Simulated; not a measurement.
**singlet H2O: levels of theory compared**

We compute a comparison of 6 runs (HSE06/3-21G, B2PLYP/6-31G*, PBE0/6-31G*, revPBE/6-31G*, wB97M-V/6-31G*, CCSD/3-21G) of singlet H2O. 

The results are computed with an electronic-structure code.

6 further runs of the same task are left out: 2 that didn't finish, 4 set aside as unsound or not needed.

### Step 1. The structure to begin with

H2O: 3 atoms, total charge 0, spin state singlet. As SMILES of the parent species, `[OH2+]`. Geometry: relaxed at GFN2-xTB. That shape belongs to the parent species and isn't relaxed for this state.

Bond lengths: O1–H2 1.005 Å, O1–H3 1.005 Å. Angles: H2–O1–H3 120.7°.

### Step 2. The energy at HSE06/3-21G (run 1)

File run.yaml:

```yaml
crystal:
  periodic: [false, false, false]
  atoms:
    - {symbol: O, position_ang: [-0.257730, 0.170410, -0.119700]}
    - {symbol: H, position_ang: [0.490020, 0.658280, 0.340630]}
    - {symbol: H, position_ang: [-0.232290, -0.828700, -0.220940]}
basis:
  gaussian: {orbitals: 3-21G.json}
hamiltonian: {xc: hse06}
accuracy: high
```

The basis set 3-21G is read from a file made from the Basis Set Exchange's data (not shown).

The run is started by

```sh
$ dft run run.yaml --threads 1 --pin off --max-ram 2610MiB --events-out events.jsonl --progress --plain --runs-dir runs
```

The program printed:

```text
Warning: RAYON_NUM_THREADS=1 ignored (pool sized by the plan → 1); use --threads N
Functional definition: HSE06
  name "HSE06"
  parameter a = 0.25
  parameter omega = 0.11/bohr
  exchange = pbe_x - a*pbe_x_sr(omega) + a*exact_x_sr(omega)
  correlation = pbe_c
190 factors; integrals over basis functions are off by at most 7.9e-9 eV
47 factors; integrals over basis functions are off by at most 5.2e-10 eV
mean field evaluation 1: about -2062.4092 eV, gradient 3.9e1 eV
mean field evaluation 2: about -2061.1448 eV, gradient 4.8e1 eV
mean field evaluation 4: about -2064.8414 eV, gradient 8.0e-1 eV
mean field evaluation 8: about -2064.8375 eV, gradient 2.8e-3 eV
mean field evaluation 16: about -2064.8375 eV, gradient 1.4e-8 eV
mean field -2064.83754890 eV, -75.8813803249 hartree, gradient 1.4e-8 eV, S^2 0.000000; 0 other end points of the search recorded, 0 dependent functions left out
reference -2064.83754996 eV, -75.8813803638 hartree; 5, 5 occupied and 8, 8 virtual orbitals, 190 factors
Total energy: -2064.83754996 eV, -75.8813803638 hartree
```

Wall time 0.44 s (1 thread of Arm Neoverse V2, shared host).

### Step 3. The energy at B2PLYP/6-31G(d) (spherical functions) (run 2)

File input.yaml:

```yaml
crystal:
  periodic: [false, false, false]
  atoms:
    - {symbol: O, position_ang: [-0.257730, 0.170410, -0.119700]}
    - {symbol: H, position_ang: [0.490020, 0.658280, 0.340630]}
    - {symbol: H, position_ang: [-0.232290, -0.828700, -0.220940]}
basis:
  gaussian: {orbitals: 6-31G_st_-spherical.json}
hamiltonian: {xc: {name: B2PLYP}}
correlation: {frozen_orbitals: {H: 0, O: 1}}
accuracy: high
```

The basis set 6-31G* is read from a file made from the Basis Set Exchange's data (not shown).

The run is started by

```sh
$ dft run input.yaml --threads 1 --pin off --max-ram 2610MiB --events-out events.jsonl --progress --plain --runs-dir runs
```

The program printed (excerpt; [...] marks lines left out):

```text
Warning: RAYON_NUM_THREADS=1 ignored (pool sized by the plan → 1); use --threads N
Functional definition: B2PLYP
  name "B2PLYP"
[...]
303 factors; integrals over basis functions are off by at most 3.5e-9 eV
[...]
mean field -2075.19004678 eV, -76.2618276048 hartree, gradient 5.5e-9 eV, S^2 0.000000; 0 other end points of the search recorded, 0 dependent functions left out
1 core orbitals not correlated: weight in the atoms' cores, before any rotation towards them, 1.000 or more for the frozen orbitals, at most 0.000 for the correlated occupied ones
reference -2075.19005905 eV, -76.2618280556 hartree; 4, 4 occupied and 13, 13 virtual orbitals, 303 factors
second order -6.12993020 eV of doubles, -0.00000000 eV of singles
Total energy: -2076.84514020 eV, -76.3226511661 hartree
```

Wall time 0.53 s (1 thread of Arm Neoverse V2, shared host).

Runs 3 to 5 aren't shown in full; the table further down has their settings and results.

### Step 4. The energy at CCSD/3-21G (run 6)

File molecule.yaml:

```yaml
crystal:
  periodic: [false, false, false]
  atoms:
    - {symbol: O, position_ang: [-0.257730, 0.170410, -0.119700]}
    - {symbol: H, position_ang: [0.490020, 0.658280, 0.340630]}
    - {symbol: H, position_ang: [-0.232290, -0.828700, -0.220940]}
basis:
  gaussian:
    orbitals: 3-21G.json
total_charge: 0
correlation:
  method: ccsd
  frozen_orbitals: {H: 0, O: 1}
accuracy: high
scf:
  omitted_lower_state_checks: [cluster_reference, increment]
```

The basis set 3-21G is read from a file made from the Basis Set Exchange's data (not shown).

The run is started by

```sh
$ dft run molecule.yaml --threads 1 --pin off --max-ram 2610MiB --events-out events.jsonl --progress --plain --runs-dir runs
```

The program printed:

```text
Warning: RAYON_NUM_THREADS=1 ignored (pool sized by the plan → 1); use --threads N
[... 11 lines left out ...]
1 core orbitals not correlated: weight in the atoms' cores, before any rotation towards them, 1.000 or more for the frozen orbitals, at most 0.000 for the correlated occupied ones
[... 19 lines left out ...]
Total energy: -2060.12066390 eV, -75.7080379985 hartree
Checks for a lower state left out: cluster_reference, increment
```

It took 0.12 s on 1 thread of Arm Neoverse V2, shared host.

### Step 5. The series

| run | level | frozen core orbitals | energy (Eh) | wall time |
| --- | --- | --- | --- | --- |
| 1 | HSE06/3-21G | – | -75.881380 | 0.44 s |
| 2 | B2PLYP/6-31G* (spherical functions) | 1 | -76.322651 | 0.53 s |
| 3 | PBE0/6-31G* (spherical functions) | – | -76.313228 | 0.36 s |
| 4 | revPBE/6-31G* (spherical functions) | – | -76.371488 | 0.36 s |
| 5 | wB97M-V/6-31G* (spherical functions) | – | -76.364970 | 3.9 s |
| 6 | CCSD/3-21G | 1 | -75.708038 | 0.12 s |

### Step 6. What came out

| quantity | value |
| --- | --- |
| run 6: total energy | -75.70804 Eh |
| run 6: correlation energy (1 core orbital frozen) | -130.4 mEh |
| run 6: T1 diagnostic | 0.008 |

Totals of different functionals can't be ranked against each other. All runs together took 5.7 s, the longest 3.9 s.
